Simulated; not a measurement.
# Telling isomers of CH5BN− apart by their spectra

These gas-phase data were calculated for one isomer of CH5BN− at r2SCAN-D4/def2-SVPD (harmonic, unscaled wavenumbers; equilibrium rotational constants with average atomic masses):

```
rotational constants            : 45.65, 8.47, 7.476 GHz
all wavenumbers above 1500 cm⁻¹ : 3380, 3027, 3008, 2938, 2233
```

Candidates:

(1) `C=[BH-]N`, a singlet
(2) `[BH2-]=NC`, a singlet
(3) `[H]/N=[BH-]\C`, a singlet

Question: Assign the data to one candidate and say why.

Answer: Candidate (3). The band at 3380 cm⁻¹ lies where the N–H stretch is expected; (2) has no mode between 3250 and 3800 cm⁻¹. 1 mode lies between 3250 and 3800 cm⁻¹, one for each N–H bond, while (1) has 2.

The same quantities for all candidates:

```
     rotational constants (GHz)         wavenumbers above 1500 cm⁻¹  E above the lowest, r2SCAN-D4/def2-SVPD (kcal/mol)
(1)          50.11, 8.65, 7.435  3612, 3508, 3101, 3014, 2332, 1566                                                 7.2
(2)         51.13, 10.09, 8.891  2871, 2866, 2765, 2330, 2202, 1507                                                13.1
(3)          45.65, 8.47, 7.476        3380, 3027, 3008, 2938, 2233                                                 0.0
```

Harmonic stretches to hydrogen usually lie a few per cent above observed fundamentals. Each candidate is one conformer. Programs: an electronic-structure code.

Run times: 6 timed runs behind this (inputs of 8 atoms) needed 28 s to 2.6 min of wall time each (median 93 s), on 2 threads of AMD EPYC (Zen 3). Launch command: `dft run input.yaml --threads 2 --pin off --max-ram 4350MiB --events-out events.jsonl --progress --plain --runs-dir runs`. The hosts were shared, and the program was a development build.
